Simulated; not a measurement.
Program: an electronic-structure code.

input.yaml

```yaml
crystal:
  periodic: [false, false, false]
  atoms:
    - { symbol: Si, position_ang: [0.312688, 0.053831, 0.045133] }
    - { symbol: O, position_ang: [0.404917, -0.099553, 1.720631] }
    - { symbol: H, position_ang: [-0.439543, -0.337914, 2.146852] }
    - { symbol: H, position_ang: [1.731345, 0.271897, -0.38126] }
    - { symbol: C, position_ang: [-0.768707, 1.489474, -0.524195] }
    - { symbol: H, position_ang: [-1.827037, 1.353191, -0.241962] }
    - { symbol: H, position_ang: [-0.420922, 2.446836, -0.100888] }
    - { symbol: H, position_ang: [-0.728404, 1.572973, -1.625443] }
    - { symbol: H, position_ang: [-0.203136, -1.212235, -0.595267] }
magnetization:
  spin_polarized: true
  initial_magnetization: 1
basis:
  gaussian: { orbitals: "6-31G*" }
hamiltonian:
  xc: pbe
  dispersion: d4
neb:
  order_check: false
  images: 7
  f_tol: 0.03
  max_iterations: 8
  spring: 20.0
  final_atoms:
    - { symbol: Si, position_ang: [-0.0201406, -0.21168075, -0.72053461] }
    - { symbol: O, position_ang: [1.04445675, 0.23115913, 1.09964332] }
    - { symbol: H, position_ang: [0.60287011, -0.30461549, 1.7927361] }
    - { symbol: H, position_ang: [1.91483047, -0.19679586, 0.95446681] }
    - { symbol: C, position_ang: [-0.94585642, 1.48509877, -0.70273606] }
    - { symbol: H, position_ang: [-1.88706869, 1.36156024, -1.27334982] }
    - { symbol: H, position_ang: [-1.22730852, 1.8315538, 0.30690622] }
    - { symbol: H, position_ang: [-0.36553601, 2.27947196, -1.20133013] }
    - { symbol: H, position_ang: [-1.05504608, -0.9372518, 0.18779917] }
  initial_path:
    images:
      - { positions_ang: [[0.312688, 0.053831, 0.045133], [0.404917, -0.099553, 1.720631], [-0.439543, -0.337914, 2.146852], [1.731345, 0.271897, -0.38126], [-0.768707, 1.489474, -0.524195], [-1.827037, 1.353191, -0.241962], [-0.420922, 2.446836, -0.100888], [-0.728404, 1.572973, -1.625443], [-0.203136, -1.212235, -0.595267]] }
      - { positions_ang: [[0.23394002, 0.04012753, 0.03442969], [0.56560491, -0.07323841, 1.68090904], [-0.29469277, -0.32109801, 2.08700396], [1.70577057, 0.20289181, -0.20860373], [-0.79727803, 1.49803276, -0.54901907], [-1.85482544, 1.33286884, -0.39605874], [-0.52974735, 2.41345999, -0.03661259], [-0.64087597, 1.65294819, -1.60422982], [-0.32669493, -1.2074927, -0.56421774]] }
      - { positions_ang: [[0.15519203, 0.02642406, 0.02372638], [0.72629282, -0.04692382, 1.64118709], [-0.14984254, -0.30428201, 2.02715591], [1.68019614, 0.13388662, -0.03594746], [-0.82584905, 1.50659152, -0.57384313], [-1.88261389, 1.31254667, -0.55015548], [-0.6385727, 2.38008399, 0.02766283], [-0.55334794, 1.73292339, -1.58301665], [-0.45025386, -1.20275041, -0.53316848]] }
      - { positions_ang: [[0.07644405, 0.0127206, 0.01302307], [0.88698073, -0.02060924, 1.60146513], [-0.00499232, -0.28746602, 1.96730787], [1.65462171, 0.06488143, 0.1367088], [-0.85442008, 1.51515027, -0.5986672], [-1.91040233, 1.29222451, -0.70425222], [-0.74739804, 2.34670798, 0.09193824], [-0.46581992, 1.81289858, -1.56180347], [-0.5738128, -1.19800811, -0.50211922]] }
      - { positions_ang: [[-0.00230394, -0.00098287, 0.00231976], [1.04766864, 0.00570535, 1.56174317], [0.13985791, -0.27065002, 1.90745982], [1.62904728, -0.00412376, 0.30936507], [-0.88299111, 1.52370903, -0.62349127], [-1.93819078, 1.27190234, -0.85834896], [-0.85622339, 2.31333197, 0.15621365], [-0.37829189, 1.89287377, -1.54059029], [-0.69737173, -1.19326582, -0.47106996]] }
      - { positions_ang: [[-0.00676311, -0.05365734, -0.17839383], [1.04686567, 0.0620688, 1.44621821], [0.25561096, -0.27914139, 1.87877889], [1.70049308, -0.05229178, 0.47064051], [-0.89870744, 1.51405647, -0.64330247], [-1.92541025, 1.29431682, -0.96209917], [-0.94899467, 2.19288743, 0.1938868], [-0.37510292, 1.98952332, -1.45577525], [-0.78679032, -1.12926231, -0.30635268]] }
      - { positions_ang: [[-0.01122227, -0.10633181, -0.35910742], [1.0460627, 0.11843224, 1.33069325], [0.37136401, -0.28763275, 1.85009796], [1.77193887, -0.10045981, 0.63191594], [-0.91442377, 1.5044039, -0.66311366], [-1.91262973, 1.31673129, -1.06584939], [-1.04176596, 2.07244289, 0.23155994], [-0.37191395, 2.08617286, -1.37096021], [-0.87620891, -1.06525881, -0.1416354]] }
      - { positions_ang: [[-0.01568144, -0.15900628, -0.53982102], [1.04525972, 0.17479569, 1.21516829], [0.48711706, -0.29612412, 1.82141703], [1.84338467, -0.14862784, 0.79319138], [-0.93014009, 1.49475134, -0.68292486], [-1.89984921, 1.33914577, -1.1695996], [-1.13453724, 1.95199834, 0.26923308], [-0.36872498, 2.18282241, -1.28614517], [-0.96562749, -1.0012553, 0.02308188]] }
      - { positions_ang: [[-0.0201406, -0.21168075, -0.72053461], [1.04445675, 0.23115913, 1.09964332], [0.60287011, -0.30461549, 1.7927361], [1.91483047, -0.19679586, 0.95446681], [-0.94585642, 1.48509877, -0.70273606], [-1.88706869, 1.36156024, -1.27334982], [-1.22730852, 1.8315538, 0.30690622], [-0.36553601, 2.27947196, -1.20133013], [-1.05504608, -0.9372518, 0.18779917]] }
```

Launched with:

```bash
$ dft run input.yaml --threads 1 --pin off --max-ram 2048MiB --backend cpu --events-out ev --progress --plain --runs-dir out
```

Task: Does this input run?

Result: The program refused the input.

```
Error: a molecule whose nuclei and cores have a total charge of 34 cannot have a net charge of 0 together with 1 unpaired electrons
```

Time and hardware: the PBE-D4/6-31G* path search behind this (9 atoms in its input) lasted 0.03 s of wall time on one thread of Arm Neoverse V2. The host was shared with other jobs. The program was a development build.
